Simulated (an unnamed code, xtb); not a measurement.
Species: PH₂ (charge 0, doublet). SMILES: [PH2]

Atoms: P1, H2, H3. Bonds: P1-H2, P1-H3.

Optimised bond lengths (Å) and angles (degrees) at several levels: GFN-FF with xtb; HF/def2-TZVP with the unnamed code; B3LYP-D3(BJ)/def2-TZVP with the unnamed code.

```
coordinate  GFN-FF  HF/def2-TZVP  B3LYP-D3(BJ)/def2-TZVP
----------  ------  ------------  ----------------------
P1-H2        1.359         1.409                   1.423
H2-P1-H3     120.2          93.6                    91.7
```
